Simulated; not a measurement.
bcc Ca (high-temperature phase) was calculated with PBE-D4 (PAW).

Settings: plane-wave cutoff 500 eV, scalar-relativistic PAW data made under PBE.

Computed at the level's own relaxed cell.

### Question
Estimate the volume per atom and equilibrium lattice constant a that the calculation returns.

### Answer

- volume per atom = 40.62 Å³/atom
- equilibrium lattice constant a = 4.331 Å

Note: a distance lies near a switch of the dispersion term, which can move the cell; symmetry holds this phase in the static calculation, where it need not be a minimum.

Static lattice: no zero-point or thermal effects.

The program is a code for electronic structure.
